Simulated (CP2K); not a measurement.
# CH2BN (SMILES BC#N): B3LYP/6-31G(d) (spherical functions)

What is the vertical ionisation energy of CH2BN at B3LYP/6-31G* (spherical functions)? 

The calculation is run with CP2K 2026.2.

1 further run of the same task is left out (it didn't finish). Runs told in other sessions of the task aren't counted.

### Step 1. The system as given

CH2BN has 5 atoms, charge 0, and is taken as a singlet. As SMILES, `BC#N`. The shape is that of a PBE0-D4/def2-TZVP optimisation.

Bond lengths: B1–C2 1.522 Å, C2–N3 1.154 Å, B1–H4 1.189 Å, B1–H5 1.189 Å. Angles: B1–C2–N3 180.0°, C2–B1–H4 118.9°, C2–B1–H5 118.9°, H4–B1–H5 122.2°.

### Step 2. A single-point energy at B3LYP/6-31G(d) (spherical functions)

Input file run.inp:

```
&GLOBAL
 PROJECT run
 RUN_TYPE ENERGY
 PRINT_LEVEL MEDIUM
&END GLOBAL

&FORCE_EVAL
 METHOD QUICKSTEP
 &DFT
  BASIS_SET_FILE_NAME ./6_31gs.basis
  POTENTIAL_FILE_NAME POTENTIAL
  &QS
   METHOD GAPW
   EPS_DEFAULT 1.0E-10
  &END QS
  &MGRID
   CUTOFF 280
   REL_CUTOFF 50
   NGRIDS 4
  &END MGRID
  &POISSON
   PERIODIC NONE
   POISSON_SOLVER MULTIPOLE
  &END POISSON
  &SCF
   SCF_GUESS ATOMIC
   EPS_SCF 1.0E-07
   MAX_SCF 150
   ADDED_MOS 10
   &DIAGONALIZATION
    ALGORITHM STANDARD
   &END DIAGONALIZATION
   &MIXING
    METHOD DIRECT_P_MIXING
    ALPHA 0.4
   &END MIXING
  &END SCF
  &XC
   &XC_FUNCTIONAL
    &HYB_GGA_XC_B3LYP
    &END HYB_GGA_XC_B3LYP
   &END XC_FUNCTIONAL
   &HF
    FRACTION 0.2
    &SCREENING
     EPS_SCHWARZ 1.0E-10
    &END SCREENING
    &MEMORY
     MAX_MEMORY 1050
    &END MEMORY
   &END HF
  &END XC
  &PRINT
   &MOMENTS
    PERIODIC F
    REFERENCE COM
    MAX_MOMENT 1
   &END MOMENTS
   &MO ON
    ENERGIES T
    OCCUPATION_NUMBERS T
    NDIGITS 6
    &EACH
     QS_SCF 0
    &END EACH
    ADD_LAST NUMERIC
   &END MO
   &LOWDIN ON
   &END LOWDIN
   &HIRSHFELD OFF
   &END HIRSHFELD
  &END PRINT
 &END DFT
 &SUBSYS
  &CELL
   ABC 8.5 10.1 9.5
   PERIODIC NONE
  &END CELL
  &COORD
   UNIT bohr
   B     -0.4142280     0.8339361    -0.6460974
   C      0.6665064    -1.3165722     0.9272886
   N      1.4862696    -2.9472169     2.1206507
   H     -1.4065232     0.3541347    -2.6032867
   H     -0.2379165     2.9366344     0.1233991
  &END COORD
  &TOPOLOGY
   &CENTER_COORDINATES
   &END CENTER_COORDINATES
  &END TOPOLOGY
  &KIND B
   BASIS_SET 6-31Gs
   POTENTIAL ALL
   LEBEDEV_GRID 194
   RADIAL_GRID 100
  &END KIND
  &KIND C
   BASIS_SET 6-31Gs
   POTENTIAL ALL
   LEBEDEV_GRID 194
   RADIAL_GRID 100
  &END KIND
  &KIND N
   BASIS_SET 6-31Gs
   POTENTIAL ALL
   LEBEDEV_GRID 194
   RADIAL_GRID 100
  &END KIND
  &KIND H
   BASIS_SET 6-31Gs
   POTENTIAL ALL
   LEBEDEV_GRID 194
   RADIAL_GRID 100
  &END KIND
 &END SUBSYS
&END FORCE_EVAL
```

Started as:

```bash
OMP_NUM_THREADS=1 cp2k.psmp run.inp > run.out
```

Output:

```text
CP2K| version string:                                       CP2K version 2026.2
[...]
 GLOBAL| Method name                                                        CP2K
[...]
 GLOBAL| Run type                                                         ENERGY
[...]
 DFT| Spin restricted Kohn-Sham (RKS) calculation                            RKS
 DFT| Multiplicity                                                             1
[...]
 DFT| Charge                                                                   0
[...]
 FUNCTIONAL| HYB_GGA_XC_B3LYP:
[...]
 QS| Method:                                                                GAPW
[...]
 QS| Density cutoff [a.u.]:                                                140.0
[...]
 QS| Relative density cutoff [a.u.]:                                        25.0
[...]
                             - Atoms:                                          5
[...]
                             - Spherical basis functions:                     46
[...]
 Number of electrons:                                                         20
[...]
     1 P_Mix/Diag. 0.40E+00    2.5     0.75242468      -119.1634725032 -1.19E+02
[...]
    16 DIIS/Diag.  0.80E-07    1.0     0.00000001      -118.8728035476 -5.68E-14
  *** SCF run converged in    16 steps ***
[...]
  Overlap energy of the core charge distribution:               0.00004273982587
  Self energy of the core charge distribution:                -95.98560908878152
  Core Hamiltonian energy:                                    -20.38443862897192
  Hartree energy:                                              37.43787620185327
  Exchange-correlation energy:                                 -5.12893239601244
  Hartree-Fock Exchange energy:                                -3.26486710602816
[...]
                     Mulliken Population Analysis
 #  Atom  Element  Kind  Atomic population                           Net charge
       1     B        1          4.951838                              0.048162
       2     C        2          5.863348                              0.136652
       3     N        3          7.241661                             -0.241661
       4     H        4          0.972131                              0.027869
       5     H        4          0.971021                              0.028979
 # Total charge                             20.000000                 -0.000000
[...]
  Dipole moment [Debye]
    X= -0.9552703E+00 Y=  0.1889271E+01 Z= -0.1384563E+01  Total=      2.5296050
 ENERGY| Total FORCE_EVAL ( QS ) energy [hartree]           -118.872803547641723
[...]
```

Wall time 18 s (1 thread of Arm Neoverse V1, shared host); peak memory 0.5 GiB.

### Step 3. The doublet cation

Input file molecule.inp:

```
&GLOBAL
   PROJECT molecule
   RUN_TYPE ENERGY
   PRINT_LEVEL MEDIUM
&END GLOBAL

&FORCE_EVAL
   METHOD QUICKSTEP
   &DFT
      BASIS_SET_FILE_NAME ./6_31gs.basis
      POTENTIAL_FILE_NAME POTENTIAL
      CHARGE 1
      MULTIPLICITY 2
      UKS T
      &QS
         METHOD GAPW
         EPS_DEFAULT 1.0E-10
      &END QS
      &MGRID
         CUTOFF 280
         REL_CUTOFF 50
         NGRIDS 4
      &END MGRID
      &POISSON
         PERIODIC NONE
         POISSON_SOLVER MULTIPOLE
      &END POISSON
      &SCF
         SCF_GUESS ATOMIC
         EPS_SCF 1.0E-06
         MAX_SCF 80
         ADDED_MOS 3
         LEVEL_SHIFT 0.3
         &DIAGONALIZATION
            ALGORITHM STANDARD
         &END DIAGONALIZATION
         &MIXING
            METHOD DIRECT_P_MIXING
            ALPHA 0.4
         &END MIXING
      &END SCF
      &XC
         &XC_FUNCTIONAL
            &HYB_GGA_XC_B3LYP
            &END HYB_GGA_XC_B3LYP
         &END XC_FUNCTIONAL
         &HF
            FRACTION 0.2
            &SCREENING
               EPS_SCHWARZ 1.0E-10
            &END SCREENING
            &MEMORY
               MAX_MEMORY 1050
            &END MEMORY
         &END HF
      &END XC
      &PRINT
         &MOMENTS
            PERIODIC F
            REFERENCE COM
            MAX_MOMENT 1
         &END MOMENTS
         &MO ON
            ENERGIES T
            OCCUPATION_NUMBERS T
            NDIGITS 6
            &EACH
               QS_SCF 0
            &END EACH
            ADD_LAST NUMERIC
         &END MO
         &LOWDIN ON
         &END LOWDIN
         &HIRSHFELD OFF
         &END HIRSHFELD
      &END PRINT
   &END DFT
   &SUBSYS
      &CELL
         ABC 8.5 10.1 9.5
         PERIODIC NONE
      &END CELL
      &COORD
         B     -0.219200     0.441300    -0.341900
         C      0.352700    -0.696700     0.490700
         N      0.786500    -1.559600     1.122200
         H     -0.744300     0.187400    -1.377600
         H     -0.125900     1.554000     0.065300
      &END COORD
      &TOPOLOGY
         &CENTER_COORDINATES
         &END CENTER_COORDINATES
      &END TOPOLOGY
      &KIND B
         BASIS_SET 6-31Gs
         POTENTIAL ALL
         LEBEDEV_GRID 194
         RADIAL_GRID 100
      &END KIND
      &KIND C
         BASIS_SET 6-31Gs
         POTENTIAL ALL
         LEBEDEV_GRID 194
         RADIAL_GRID 100
      &END KIND
      &KIND N
         BASIS_SET 6-31Gs
         POTENTIAL ALL
         LEBEDEV_GRID 194
         RADIAL_GRID 100
      &END KIND
      &KIND H
         BASIS_SET 6-31Gs
         POTENTIAL ALL
         LEBEDEV_GRID 194
         RADIAL_GRID 100
      &END KIND
   &END SUBSYS
&END FORCE_EVAL
```

Started as:

```bash
OMP_NUM_THREADS=1 cp2k.psmp -i molecule.inp -o molecule.out
```

Output:

```text
CP2K| version string:                                       CP2K version 2026.2
[...]
 GLOBAL| Method name                                                        CP2K
[...]
 GLOBAL| Run type                                                         ENERGY
[...]
 DFT| Spin unrestricted (spin-polarized) Kohn-Sham calculation               UKS
 DFT| Multiplicity                                                             2
[...]
 DFT| Charge                                                                   1
[...]
 FUNCTIONAL| HYB_GGA_XC_B3LYP:
[...]
 QS| Method:                                                                GAPW
[...]
 QS| Density cutoff [a.u.]:                                                140.0
[...]
 QS| Relative density cutoff [a.u.]:                                        25.0
[...]
                             - Atoms:                                          5
[...]
                             - Spherical basis functions:                     46
[...]
 Number of electrons:                                                         10
[...]
     1 P_Mix/Diag. 0.40E+00    3.3     0.39073120      -115.3179671666 -1.15E+02
[...]
    38 DIIS/Diag.  0.66E-06    1.7     0.00000072      -118.4244536524 -1.03E-11
  *** SCF run converged in    38 steps ***
[...]
  Overlap energy of the core charge distribution:               0.00004273983838
  Self energy of the core charge distribution:                -95.98560908878152
  Core Hamiltonian energy:                                    -20.74790930754266
  Hartree energy:                                              37.91673346449244
  Exchange-correlation energy:                                 -4.83952751887011
  Hartree-Fock Exchange energy:                                -3.19519327115497
[...]
  Ideal and single determinant S**2 :                    0.750000       0.758717
[...]
                     Mulliken Population Analysis
 #  Atom  Element  Kind  Atomic population (alpha,beta) Net charge  Spin moment
       1     B        1         2.454519     2.365126     0.180355     0.089393
       2     C        2         2.863381     2.768171     0.368448     0.095210
       3     N        3         3.766341     3.221151     0.012508     0.545190
       4     H        4         0.458139     0.322838     0.219022     0.135301
       5     H        4         0.457620     0.322713     0.219667     0.134907
 # Total charge and spin       10.000000     9.000000     1.000000     1.000000
[...]
  Dipole moment [Debye]
    X= -0.1574221E+01 Y=  0.3115271E+01 Z= -0.2290205E+01  Total=      4.1747005
 ENERGY| Total FORCE_EVAL ( QS ) energy [hartree]           -118.424453652396764
[...]
```

Wall time 69 s (1 thread of Arm Neoverse V1, shared host); peak memory 0.6 GiB.

### Step 4. What came out

At B3LYP/6-31G* (spherical functions):

| quantity | value |
| --- | --- |
| singlet CH2BN: total energy | -118.87280 Eh |
| singlet CH2BN: dipole moment | 2.53 D |
| singlet CH2BN: HOMO energy | -9.25 eV |
| singlet CH2BN: LUMO energy | -3.24 eV |
| singlet CH2BN: HOMO–LUMO gap | 6.01 eV |
| doublet cation: total energy | -118.42445 Eh |
| doublet cation: HOMO energy (highest over α and β) | -18.15 eV |
| doublet cation: LUMO energy (lowest over α and β) | -15.14 eV |
| doublet cation: ⟨S²⟩ | 0.759 |
| vertical ionisation energy (to the doublet cation) | 12.200 eV |

In words: The vertical ionisation energy comes to 12.20 eV (281 kcal/mol). The negative HOMO energy of the first species, 9.25 eV, lies 2.95 eV below that difference.
